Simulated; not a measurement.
C₆H₁₁. Charge 0, multiplicity 2. Geometry PBE0-D4/def2-SVP, basis def2-TZVP.

```xyz
17

C    -0.6959    0.8906   -0.3014
C    -1.4389   -0.1847   -1.1039
C     0.3198   -1.2099    0.2832
C    -0.8724   -1.4614   -0.5760
C     1.4481    0.9521    1.1136
C     0.6690    0.2636    0.0091
H     0.8789    0.9438    2.0583
H    -2.5373   -0.1183   -1.0075
H    -1.2816   -2.4501   -0.7946
H     1.1632   -1.8950    0.0850
H     1.6616    2.0027    0.8614
H    -0.6134    1.8542   -0.8272
H    -1.2319   -0.0734   -2.1893
H     0.0775   -1.3426    1.3605
H     1.2689    0.2938   -0.9194
H     2.4119    0.4527    1.3003
H    -1.2275    1.0818    0.6480
```

```json
{"run": "A", "HOMO (eV)": "-5.24", "LUMO (eV)": "-0.71"}
{"run": "B", "HOMO (eV)": "-3.92", "LUMO (eV)": "-1.96"}
{"run": "C", "HOMO (eV)": "-3.89", "LUMO (eV)": "-1.81"}
{"run": "D", "HOMO (eV)": "-4.34", "LUMO (eV)": "-1.27"}
{"run": "E", "HOMO (eV)": "-4.16", "LUMO (eV)": "-1.62"}
```

Another isomer (doublet) lies 0.09 eV lower at PBE0-D4/def2-TZVP; other spin states weren't run for this one.

HOMO and LUMO are taken over both spins.

Task: The runs used B97M-V, PBE, PBE0, r2SCAN, revPBE. Estimate which is which.

Result: A PBE0 (25 % exact exchange); B PBE (0 % exact exchange); C revPBE (0 % exact exchange); D r2SCAN (0 % exact exchange); E B97M-V (0 % exact exchange). Exact exchange lowers occupied and raises empty levels; among semilocal functionals meta-GGAs tend to open the gap a little, and such runs are hard to tell apart. The gap grows from 1.96 eV (PBE) to 4.53 eV (PBE0).

Cost: 5 timed runs behind this (inputs of 17 atoms) needed 8 to 27 s of wall time each (median 13 s), on 4 threads of Arm Neoverse V1. For example: PBE0-D4/def2-TZVP single point, 15 s; B97M-V/def2-TZVP single point, 27 s. Launch command: `dft run in.yaml --threads 4 --pin off --events-out ev --progress --plain --max-ram 4787MiB`. This isn't a like-for-like benchmark. The hosts were shared, and the program was a development build.
